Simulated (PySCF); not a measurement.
C₃H₄N₂O.
SMILES with atom numbers: `[CH3:1][c:2]1[n:3][cH:4][n:5][o:6]1` (hydrogens: H7, H8, H9 on C1; H10 on C4)

The same species was optimised twice, with GFN2-xTB and with PBE0-D3(BJ)/def2-SVP (PySCF), and the same property calculations (PySCF, gas phase) were run on both structures.

| coordinate | GFN2-xTB | PBE0-D3(BJ)/def2-SVP | change |
| --- | --- | --- | --- |
| N5–O6 (Å) | 1.360 | 1.371 | +0.011 |
| N3–C4 (Å) | 1.358 | 1.365 | +0.007 |
| C2–O6 (Å) | 1.340 | 1.335 | -0.005 |
| C4–N5 (Å) | 1.297 | 1.302 | +0.005 |
| C1–C2 (Å) | 1.475 | 1.478 | +0.003 |
| C2–N3 (Å) | 1.300 | 1.298 | -0.002 |
| C1–C2–O6 (°) | 120.4 | 118.5 | -1.9 |
| C4–N5–O6 (°) | 104.8 | 103.2 | -1.6 |
| C1–C2–N3 (°) | 127.6 | 129.0 | +1.4 |
| N3–C4–N5 (°) | 113.6 | 114.8 | +1.2 |
| C2–N3–C4 (°) | 102.9 | 102.0 | -0.9 |
| C2–O6–N5 (°) | 106.8 | 107.5 | +0.7 |
| N3–C2–O6 (°) | 111.9 | 112.5 | +0.6 |

Rotational constants: A = 9807, B = 3781, C = 2776 MHz (GFN2-xTB) against A = 9773, B = 3768, C = 2767 MHz (PBE0-D3(BJ)/def2-SVP).

On the GFN2-xTB structure: lowest singlet, TDDFT (eV) 6.01 [PBE0/def2-SVPD]; lowest triplet, Tamm–Dancoff (eV) 4.58 [PBE0/def2-SVPD]; isotropic polarisability (au) 48.9 [PBE0/def2-SVPD]; HOMO (eV) -8.36 [PBE0/def2-SVPD]; LUMO (eV) -0.75 [PBE0/def2-SVPD]; dipole (D) 2.03 [PBE0/def2-SVPD]; HOMO (eV) -8.35 [PBE0/pcSseg-1]; LUMO (eV) -0.69 [PBE0/pcSseg-1]; dipole (D) 1.98 [PBE0/pcSseg-1]; GIAO shielding of C1 (ppm) 172.3 [PBE0/pcSseg-1]; GIAO shielding of C2 (ppm) 3.2 [PBE0/pcSseg-1]; GIAO shielding of N3 (ppm) -13.3 [PBE0/pcSseg-1]; GIAO shielding of C4 (ppm) 24.2 [PBE0/pcSseg-1]; GIAO shielding of N5 (ppm) -138.1 [PBE0/pcSseg-1]; GIAO shielding of O6 (ppm) -80.9 [PBE0/pcSseg-1].

What do these properties become on the PBE0-D3(BJ)/def2-SVP structure?

```csv
property,level,on GFN2-xTB,on PBE0-D3(BJ)/def2-SVP,change
"lowest singlet, TDDFT (eV)",PBE0/def2-SVPD,6.01,6.12,+0.11
"lowest triplet, Tamm–Dancoff (eV)",PBE0/def2-SVPD,4.58,4.60,+0.02
isotropic polarisability (au),PBE0/def2-SVPD,48.9,49.4,+0.5
HOMO (eV),PBE0/def2-SVPD,-8.36,-8.41,-0.05
LUMO (eV),PBE0/def2-SVPD,-0.75,-0.77,-0.02
dipole (D),PBE0/def2-SVPD,2.03,2.01,-0.02
"energy, GFN2-xTB geometry as zero (kcal/mol)",PBE0/def2-SVPD,0.0,-0.7,-0.7
HOMO (eV),PBE0/pcSseg-1,-8.35,-8.39,-0.04
LUMO (eV),PBE0/pcSseg-1,-0.69,-0.71,-0.02
dipole (D),PBE0/pcSseg-1,1.98,1.96,-0.02
"energy, GFN2-xTB geometry as zero (kcal/mol)",PBE0/pcSseg-1,0.0,-0.6,-0.6
GIAO shielding of C1 (ppm),PBE0/pcSseg-1,172.3,170.8,-1.5
GIAO shielding of C2 (ppm),PBE0/pcSseg-1,3.2,4.1,+0.9
GIAO shielding of N3 (ppm),PBE0/pcSseg-1,-13.3,-10.5,+2.8
GIAO shielding of C4 (ppm),PBE0/pcSseg-1,24.2,21.6,-2.6
GIAO shielding of N5 (ppm),PBE0/pcSseg-1,-138.1,-138.8,-0.7
GIAO shielding of O6 (ppm),PBE0/pcSseg-1,-80.9,-85.7,-4.8
```

The heavy atoms differ by 0.016 Å rms after alignment. Among bonds between heavy atoms N5–O6 changes most (+0.011 Å). Changes are differences of the printed values. Neither structure is proved a minimum here.

Wall time of the runs with 10 atoms in the input: PBE0/pcSseg-1 NMR shielding (2 runs), 6.9 to 8.2 s each; PBE0-D3(BJ)/def2-SVP geometry optimisation, 26 s; TDDFT PBE0/def2-SVPD (2 runs), 15 to 47 s each. They ran on one thread of Arm Neoverse V1 (where recorded). The times give a sense of scale, and aren't a controlled comparison. Some hosts were shared with other jobs.
